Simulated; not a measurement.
A geometry relaxed with B3LYP-D3(BJ)/def2-TZVP, charge 0, multiplicity 1:

```xyz
10

C     -1.2709    -0.1374    -0.1638
C      0.1117    -0.2564     0.4436
C      1.1514     0.8166     0.2732
C      1.3552    -0.2629    -0.4020
H     -1.2403     0.4456    -1.0866
H     -1.6851    -1.1220    -0.3985
H     -1.9637     0.3542     0.5249
H      0.1262    -0.8333     1.3703
H      1.4597     1.8118     0.5414
H      1.9558    -0.8162    -1.1024
```

**Question.** Write the SMILES and the bond lengths and angles.

**Answer.** `CC1C=C1`
Bond lengths (Å): C1–C2 1.515, C1–H5 1.092, C1–H6 1.094, C1–H7 1.094, C2–C3 1.504, C2–C4 1.504, C2–H8 1.092, C3–C4 1.289, C3–H9 1.076, C4–H10 1.076. Angles (°): C2–C1–H5 110.8, C2–C1–H6 111.2, C2–C1–H7 111.2, H5–C1–H6 108.1, H5–C1–H7 108.1, H6–C1–H7 107.5, C1–C2–C3 122.0, C1–C2–C4 122.0, C1–C2–H8 113.2, C3–C2–C4 50.8, C3–C2–H8 117.7, C4–C2–H8 117.7, C2–C3–C4 64.6, C2–C3–H9 146.1, C4–C3–H9 149.3, C2–C4–C3 64.6, C2–C4–H10 146.1, C3–C4–H10 149.3.
